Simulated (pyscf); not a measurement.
## Four-centre exchange: trans-HP=PH + hydrogen (H₂) → cis-HP=PH + hydrogen (H₂)

Gas phase, singlet surface, charge 0. Bonds broken: P1–H5, H3–H6. Bonds formed: P1–H3, H5–H6. PySCF, gas phase, ωB97X-D3(BJ)/def2-SVP geometries.

Transition state (Å):

```xyz
6

P     -0.5539    -0.2839     0.3627
P     -2.3726     0.3857     1.0281
H     -0.6485    -0.8316    -1.0867
H     -2.9326    -0.8700     0.6367
H      0.1291     0.8300    -0.4931
H     -0.2217     0.2143    -1.3409
```

One imaginary mode, 1955i cm⁻¹; descent along it reached the two sides named.

```csv
bond,change,reactant side (Å),saddle,product side
P1–H5,breaks,1.430,1.562,3.1
H3–H6,breaks,0.761,1.158,3.8
P1–H3,forms,3.1,1.552,1.428
H5–H6,forms,3.9,1.105,0.761
```

Electronic energies relative to the separated reactants (kcal/mol):

```json
[
 {"level": "ωB97X-D3(BJ)/def2-TZVP", "barrier": "58.6"},
 {"level": "PBE/def2-TZVP", "barrier": "47.6"},
 {"level": "r²SCAN/def2-TZVP", "barrier": "50.8"},
 {"level": "B3LYP-D3(BJ)/def2-TZVP", "barrier": "56.5"},
 {"level": "PBE0-D3(BJ)/def2-TZVP", "barrier": "51.1"},
 {"level": "M06-2X/def2-TZVP", "barrier": "59.4"},
 {"level": "ωB97M-D3(BJ)/def2-TZVP", "barrier": "57.7"},
 {"level": "HF/def2-TZVP", "barrier": "76.8"}
]
```

The cis product lies higher in energy than the trans reactant, so the reverse barrier is lower than the forward one.

With ωB97M-D3(BJ)/def2-TZVP energies and thermal terms (ideal gas, 1 atm, RRHO with modes under 100 cm⁻¹ raised to 100, one conformer, R ln 2 for chiral ones without a mode under 150 cm⁻¹), in kcal/mol:

```json
[
 {"T (K)": "298", "ΔH‡": "56.6", "ΔG‡": "64.2"},
 {"T (K)": "600", "ΔH‡": "56.0", "ΔG‡": "72.2"},
 {"T (K)": "900", "ΔH‡": "56.1", "ΔG‡": "80.3"},
 {"T (K)": "1200", "ΔH‡": "56.4", "ΔG‡": "88.4"}
]
```

One saddle was located; it need not be the lowest between these sides.
